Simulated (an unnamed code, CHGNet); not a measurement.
Chalcopyrite AgGaS2: equilibrium lattice constant a by level of theory

No measured value is used here.

```json
[
 {"level (code)": "CHGNet 0.3.0 (CHGNet)", "value (Å)": "(withheld)"},
 {"level (code)": "LDA (unnamed code)", "value (Å)": "5.576"},
 {"level (code)": "PBE (unnamed code)", "value (Å)": "5.774"},
 {"level (code)": "PBEsol (unnamed code)", "value (Å)": "5.652"},
 {"level (code)": "r²SCAN (unnamed code)", "value (Å)": "(withheld)"},
 {"level (code)": "HSE06 (unnamed code)", "value (Å)": "5.771"}
]
```

Task: Complete the blanks.

Result: 
- CHGNet 0.3.0 (CHGNet), value (Å): 5.784
- r²SCAN (unnamed code), value (Å): 5.757

Cutoffs and k meshes differ between the levels. The unnamed code's density-functional and Hartree–Fock values are scalar-relativistic unless marked +SOC, with PAW data made under PBE.

Machine-learned potentials (CHGNet 0.3.0) are trained on DFT data, which may include these solids.
